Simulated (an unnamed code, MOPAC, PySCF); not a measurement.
Noncovalent pair: HF (SMILES F) (first 2 atoms) with CH4 (SMILES C); geometry from B3LYP-D3(BJ)/def2-TZVP, rigid monomers moved along the line of their centres of mass till H2···C3 is 2.06 Å.
(charge 0, multiplicity 1):
```xyz
7

F     -0.30931    -0.02403    -0.31729
H     -0.24904    -0.01130     0.60756
C     -0.06041    -0.03157     2.66257
H     -0.26368     0.98480     2.32277
H      0.01701    -0.02495     3.74823
H     -0.87527    -0.69731     2.37568
H      0.88250    -0.38777     2.24662
```

Monomers are frozen at their geometry in the pair; levels with a basis set take the counterpoise correction. Rows marked so take none.

Rows in 6-31G* carry no dispersion term and start afresh at each structure (6-31G* with six Cartesian d functions). The state that PM3 reach isn't checked.

Codes used: unnamed code; MOPAC for PM3 (differences of heats of formation); PySCF for 6-31G* rows, the dispersion terms. Each number belongs to the level named beside it.

**Question.** One of these levels gives -46.7 meV for the interaction energy. Which one is it?
(A) PM3
(B) B3LYP-D4/def2-TZVPPD
(C) PBE0-D3(BJ)/def2-TZVPPD
(D) HF/6-31G* (no counterpoise)

**Answer.** B, B3LYP-D4/def2-TZVPPD. The others give -9.1 (PM3), 42.4 (HF/6-31G* (no counterpoise)), -75.3 (PBE0-D3(BJ)/def2-TZVPPD)
